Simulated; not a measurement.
## Relaxing ScB3

Level of theory: DFT PBE, scalar-relativistic, plane waves, PAW. Cutoff 420 eV, Γ-centred k mesh, Gaussian smearing, no spin polarisation in the final step.

ScB3 was placed on the BiF3 (D0_3) structure type (Fm-3m, No. 225), with Sc in place of Bi, B in place of F, at a guessed volume.

```
Sc B
1.0
     0.00000    2.80729    2.80729
     2.80729    0.00000    2.80729
     2.80729    2.80729    0.00000
Sc B
1 3
Direct
  0.00000 0.00000 0.00000
  0.50000 0.50000 0.50000
  0.25000 0.25000 0.25000
  0.75000 0.75000 0.75000
```

Cell and atoms relax at zero pressure; the relaxation can't lower the symmetry of the start. After a coarse first stage the cell is made exact in the group found at 0.06 Å.

The zero of energy is the elements' standard structures at the same level; no fitted shifts are applied.

Task: Describe the relaxed structure.

Result: It keeps Fm-3m (No. 225). The result has the BiF3 (D0_3) structure. Conventional cell: a = 5.340 Å. Sc is coordinated by 8 B at 2.31 Å and 6 B at 2.67 Å; B on Wyckoff site b (1 atom of the primitive cell) is coordinated by 8 B at 2.31 Å and 6 Sc at 2.67 Å; B on Wyckoff site c (2 atoms of the primitive cell) has 4 B at 2.31 Å, 4 Sc at 2.31 Å and 6 B at 2.67 Å.

Space group Fm-3m (No. 225). a = 5.340 Å, b = 5.340 Å, c = 5.340 Å, α = 90.00°, β = 90.00°, γ = 90.00°
| atom | site | symmetry | x | y | z |
| --- | --- | --- | --- | --- | --- |
| Sc | 4a | m-3m | 0.0000 | 0.0000 | 0.0000 |
| B | 4b | m-3m | 0.5000 | 0.0000 | 0.0000 |
| B | 8c | -43m | 0.2500 | 0.7500 | 0.7500 |

Task: What are its volume, energy, density and gap?

Result: The volume per atom is 9.52 Å³, the density is 3.38 g/cm³ and the energy over the elements is 1.04 eV/atom. The gap on the 14×14×14 mesh is 0 eV (a metal).

The final run used a 14×14×14 mesh on its 4-atom cell and 0.10 eV smearing. The k mesh leaves about 4 meV/atom of noise in metals. A structure relaxed within its symmetry needn't be a true minimum.

Cost: 3 runs of about 0.33 core-minutes in all, on Arm Neoverse V1 (shared hosts).